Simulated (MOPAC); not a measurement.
Bonds to the group Y in football cage [(HSn)11(YSn)O14(OH)6]2+, six-coordinate site. Isolated molecules, 0 K electronic values unless said otherwise. Each species was relaxed from one start; no search for lower structures was made at this level. In the def2 sets, heavy atoms carry core potentials. Strings in code marks are SMILES.

Quantity: electronic energy of homolysis of the metal–ligand bond (relaxed doublet parts, no counterpoise, zero-point or spin–orbit term), in kJ/mol. Semi-empirical values (MOPAC) are differences of heats of formation.

Fragment left after the loss: football cage [(HSn)11(Sn)O14(OH)6]2+, six-coordinate site, radical (charge +2, multiplicity 2). Bound species: methyl: football cage [(HSn)11(methylSn)O14(OH)6]2+, six-coordinate site (charge +2, multiplicity 1), with this geometry (Å):

```xyz
53

Sn     3.0181    -0.0106    -0.4680
Sn     1.4038     2.8180    -0.0434
Sn    -1.8587     2.8251    -0.4699
Sn    -3.4969     0.0082    -0.0220
Sn    -1.8754    -2.8209    -0.4515
Sn     1.3873    -2.8275    -0.0203
O      2.3559     1.3281     1.0542
O     -0.3656     2.9050     1.0542
O     -2.6624     1.5784     1.0631
O     -2.6734    -1.5599     1.0743
O     -0.3853    -2.8975     1.0730
O      2.3476    -1.3318     1.0618
Sn     1.7570     0.0025     2.6625
Sn    -1.2019     1.7148     2.6437
Sn    -1.2121    -1.6945     2.6555
O     -0.2154     0.0042     1.8429
O      0.6999     1.6258     3.6432
O     -2.0779     0.0171     3.6453
O      0.7058    -1.6340     3.6250
O      2.2038     1.5597    -1.5716
O     -0.0895     2.8922    -1.5681
O     -2.8206     1.3281    -1.5570
O     -2.8284    -1.3250    -1.5479
O     -0.1050    -2.9049    -1.5470
O      2.1950    -1.5851    -1.5596
Sn     0.7444     1.6911    -3.1486
Sn    -2.2155    -0.0060    -3.1356
Sn     0.7354    -1.7204    -3.1353
O     -0.2441    -0.0085    -2.3260
O     -1.1753     1.6020    -4.1268
O     -1.1852    -1.6288    -4.1124
O      1.6090    -0.0204    -4.1351
H      4.7217    -0.0150    -0.6142
H      2.2545     4.2954     0.0809
H     -2.7078     4.3012    -0.6119
H     -5.1994     0.0150     0.1254
H     -2.7336    -4.2926    -0.5851
H      2.2309    -4.3078     0.1150
H     -1.9245     2.9560     3.5847
H     -1.9427    -2.9199     3.6108
H      1.0581     2.2866     4.2660
H     -2.8398     0.0231     4.2561
H      0.9989    -2.1828     4.3768
H      1.4568     2.9192    -4.1129
H     -3.6408    -0.0050    -4.0917
H      1.4407    -2.9581    -4.0927
H     -1.5278     2.2121    -4.8028
H     -1.5376    -2.2355    -4.7914
H      2.3364    -0.0247    -4.7865
C      3.5501     0.0022     3.8397
H      4.1045    -0.9280     3.6180
H      3.2781     0.0484     4.9104
H      4.1489     0.8860     3.5524
```

### Question
Estimate the electronic energy of homolysis of the metal–ligand bond (relaxed doublet parts, no counterpoise, zero-point or spin–orbit term) that AM1 // PBE-D3(BJ)/def2-SVP (MOPAC) returns for this input.

### Answer
206.3 kJ/mol.
